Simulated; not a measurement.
Rock-salt CaTe, treated with PBE+SOC (plane waves, PAW).

Numerical settings: plane-wave cutoff 520 eV, 10×10×10 k mesh, Fermi–Dirac smearing 0.01 eV, PAW data made under PBE.

Properties against volume:

```csv
V (Å³/atom),P (GPa),direct gap at Γ (eV),smallest gap on the k mesh (eV)
30.710,2.61,2.624,1.098
31.364,1.65,2.649,1.163
32.017,0.78,2.671,1.224
32.670,0.00,2.690,1.281
33.324,-0.70,2.667,1.333
33.977,-1.34,2.575,1.382
34.631,-1.92,2.486,1.428
```

The fundamental gap (1.28 eV at the equilibrium volume, with added k points) lies elsewhere than Γ–Γ.
